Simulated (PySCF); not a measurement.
Gas-phase reaction: 3 C3H4 (allene) = 2 C4H6 (cyclic) + C

Method: PySCF energies (xtb for GFN2) plus ideal-gas RRHO corrections (1 bar). Table values come from the NASA 1993 polynomials. † marks an energy on the PBE0/def2-TZVP geometry and frequencies; other levels use their own. MP2 freezes the core. Open shells (unrestricted): C (multiplicity 3); the rest are closed-shell singlets. GFN2 has no spin-polarisation term. Spin-orbit splitting is ignored; it lowers the true energy and changes the entropy of C. MP2 isn't extrapolated to the basis-set limit. The table's entry may be an old estimate for C4H6 (cyclic) (not checked at source).

MP2/def2-TZVPP† gives ΔH°(298 K) = 445.3 kJ.

Problem. What does GFN2-xTB give, and where does the table lie?

Solution. GFN2-xTB: 584.8 kJ. Table: 457.3 kJ.
